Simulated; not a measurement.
The first iterations of a band of C2H5O (8 atoms, charge 0, multiplicity 2).

All numbers below come from an electronic-structure code, UKS PBE0-D4/def2-SVP.

```
movable images  : 5
climbing image  : yes
spring          : 5.0 eV/Å²
optimiser       : quadratic models (default)
start path      : through a guess of the saddle point
force threshold : 0.05 eV/Å
iteration limit : 60
end points      : relaxed
```

Initial state:

```xyz
8
Properties=species:S:1:pos:R:3
H -0.572 -1.418 -0.257
C -0.125 -0.613 0.375
C 0.134 0.651 -0.426
O -0.862 -0.466 1.497
H 0.835 -1.086 0.699
H 0.630 1.408 0.199
H -0.813 1.079 -0.789
H 0.773 0.445 -1.299
```

Final state:

```xyz
8
Properties=species:S:1:pos:R:3
H -0.997 -1.926 0.738
C 0.053 -0.355 0.474
C 0.222 0.828 -0.398
O -0.993 -1.164 0.150
H 0.926 -0.831 0.941
H 0.984 1.506 0.012
H -0.727 1.384 -0.487
H 0.531 0.558 -1.429
```

| iteration | highest image above the first end (eV) | largest band force component (eV/Å) |
| --- | --- | --- |
| 1 | 3.256 | 30.972 |
| 2 | 1.303 | 3.077 |
| 3 | 0.845 | 1.103 |
| 4 | 0.822 | 1.773 |
| 5 | 1.219 | 1.617 |

**Question.** Does the band converge within its limit, and where does its top end?

**Answer.** The run converged. It ended after 16 iterations with the highest image 1.329 eV above the first end. The profile has 2 maxima (images 2, 4) with wells between them (image 3): this band takes more than one step, which may be the mechanism or a detour left from its start path. Neighbouring images differ by up to 1.6 eV, so the band resolves the path poorly. A vibrational analysis at the climbing image gives one clearly imaginary mode, 1993i cm⁻¹: a first-order saddle point.

Run time: 64 s on 2 threads of Intel(R) Xeon(R) 6975P-C (Granite Rapids), on a shared host, peak memory 0.17 GiB.
